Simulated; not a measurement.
# B–CH2, quartet along the scale of all distances

Starting geometry (PBE0/def2-TZVP stationary point for this spin, not checked as a minimum):

```xyz
4

B     0.0000    0.0000    0.8988
C     0.0000    0.0000   -0.6066
H     0.0000   -0.9127   -1.2064
H     0.0000    0.9127   -1.2064
```

From there all distances are scaled together; atoms are numbered as listed. Energies are in kcal/mol, counted from the starting geometry at the same level.

Basis 6-31G. Only valence electrons are correlated (noble-gas cores frozen). R marks a restricted (for open shells ROHF) determinant, U an unrestricted one. Active spaces: valence = (9e, 10o) chosen from the atoms' valence shells.

Unrestricted rows (U) aren't spin-pure: their determinants' ⟨S²⟩ exceeds S(S+1) by up to 0.77, so they mix in states of higher spin. Coupled cluster chose its determinant by a search with trial CCSD, here up to 0.86 eV above the lowest Hartree–Fock solution of its kind. Runs in a small pair space aren't shown, since their orbitals change along the scan. A value is left out where its run failed or describes another state than the reference as far as symmetry and spin tell, or, spin-broken singlets apart, can't be checked. The reference follows the lowest state, whose symmetry changes from A2 to B1 between 1.725 and 2.016.

Full CI is exact within this basis and frozen core; it isn't the basis-set limit. The frozen core follows each run's orbitals, which can shift R against U totals by a few meV.

```tsv
scale of all distances	full CI	error BCCD(T)	error RCCSDT	error UCCSDT	error RCCSDT(Q)	error NEVPT2 (valence space)	error MRCISD+Q (valence space)
0.897	31.4	-0.1	0.0	0.0	0.0	0.1	0.0
1.000	0.0	0.0	0.0	0.0	0.0	0.0	0.0
1.098	9.0	0.2	0.0	0.0	0.0	-0.1	0.1
1.319	77.9	0.8	0.2	0.2	0.0	-0.2	0.2
1.486	131.3	1.4	0.3	0.3	0.1	0.1	0.1
1.725	181.8	2.6*	0.5	–	0.2	0.8	0.1
2.016	209.0	3.4*	0.7*	0.6	0.2*	1.7	0.3
2.363	–	–	–	–	–	–	–
```

An asterisk marks runs whose energy the program itself flagged as in doubt.

Errors are those of relative energies. In total energy the starting point itself misses full CI by: BCCD(T) 0.4, RCCSDT 0.1, UCCSDT 0.1, RCCSDT(Q) 0.0, NEVPT2 (valence space) 6.3, MRCISD+Q (valence space) 0.3 kcal/mol.

Spread of the error over the points with a reference, to 2.016 (largest less smallest): RCCSDT(Q) 0.2, MRCISD+Q (valence space) 0.4, UCCSDT 0.7 (6 of 7 points), RCCSDT 0.7, NEVPT2 (valence space) 1.9, BCCD(T) 3.5 kcal/mol.

Going outwards, the relative energy of BCCD(T) first misses by more than 1.0 kcal/mol at 1.486.

Going outwards, the relative energy of NEVPT2 (valence space) first misses by more than 1.0 kcal/mol at 2.016.

MRCISD+Q (valence space) stays parallel to the reference within 0.4 kcal/mol over the points shown.

Timing: 175 timed runs behind this (inputs of 4 atoms; 1 unconverged or failed) lasted 0.12 s to 23 min of wall time each (median 2.9 s), on one thread of Arm Neoverse V1. Among them: PBE0/6-31G (8 runs), 0.48 to 8 s each; PBE/6-31G (8 runs), 0.45 to 7.5 s each; BCCD(T)/6-31G (8 runs), 0.57 to 12 s each; CCSD(T)/6-31G (16 runs), 0.45 to 30 s each; CCSDT(Q)/6-31G (15 runs), 3.1 to 41 s each. Launch command: `dft run in.yaml --threads 1 --pin off --events-out ev --progress --plain --max-ram 2393MiB`. The times give a sense of scale, and aren't a controlled comparison. The hosts were shared, and the program was a development build.
